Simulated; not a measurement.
# AlNH+ (quintet): inputs that go wrong

2 inputs are run for AlNH+ (quintet) as typed; the log has to tell whether the result can be used and what must change.

The runs use an electronic-structure code, Gaussian basis; the settings change from run to run.

18 further runs of the same task are left out: 3 for a known fault of the program, 5 that didn't finish, 10 set aside as unsound or not needed.

### 1 The system

The geometry is a PBE0/def2-TZVP stationary point (not a proven minimum) of the parent state, kept for this charge and spin.

3 atoms, charge 1, spin multiplicity 5.

Atoms are counted from 1 here; the program's logs count them from 0.

Bond lengths: Al1–N2 1.919 Å, Al1–H3 1.612 Å. Angles: N2–Al1–H3 112.5°.

Geometry (Å):

```xyz
3

Al    0.0000   -0.1047    0.6174
N     0.0000    0.1075   -1.2897
H     0.0000    1.3076    1.3949
```

### 2 Try 1

in.yaml

```yaml
crystal:
  periodic: [false, false, false]
  atoms:
    - {symbol: Al, position_ang: [0.000000, -0.104664, 0.617425]}
    - {symbol: N, position_ang: [0.000000, 0.107524, -1.289743]}
    - {symbol: H, position_ang: [0.000000, 1.307572, 1.394905]}
basis:
  gaussian: {orbitals: "6-31G*"}
total_charge: 1
correlation: {active_space: {window: {electrons: 6, orbitals: 6}}}
magnetization: {spin_polarized: true, initial_magnetization: 4}
```

On the command line:

```console
> dft run in.yaml --threads 1 --pin off --events-out ev --progress --plain --max-ram 2393MiB
```

The log of the run:

```text
Error: invalid value for `correlation.active_space`: it starts from restricted Hartree–Fock orbitals; set hamiltonian.xc: hf without magnetization.spin_polarized
```

Run time: 0.03 s. Hardware: 1 thread of Arm Neoverse V2, shared host.

Diagnosis: The run was refused. An active space is asked on unrestricted orbitals. Cure: drop spin_polarized: true.

### 3 Try 2

in.yaml

```yaml
crystal:
  periodic: [false, false, false]
  atoms:
    - {symbol: Al, position_ang: [0.000000, -0.104664, 0.617425]}
    - {symbol: N, position_ang: [0.000000, 0.107524, -1.289743]}
    - {symbol: H, position_ang: [0.000000, 1.307572, 1.394905]}
basis:
  gaussian: {orbitals: 6-31G}
total_charge: 1
magnetization: {spin_polarized: false, initial_magnetization: 4}
correlation: {method: sc_nevpt2, electrons: all, active_space: {window: {electrons: 6, orbitals: 6}, places: [1, 2]}}
```

The command is unchanged.

The log of the run:

```text
Error: invalid value for `correlation.active_space`: name one of window, places and ras
```

Run time: 0.03 s. Hardware: 1 thread of Arm Neoverse V2, shared host.

What is wrong: The run was refused. The active space is defined twice. To mend it, keep one definition.

### 4 How the runs ended

```tsv
try	level	ended	cause	time
1	CASSCF(6,6)/6-31G*	refused	an active space is asked on unrestricted orbitals	0.03 s
2	NEVPT2(6,6)/6-31G	refused	the active space is defined twice	0.03 s
```

2 refused.
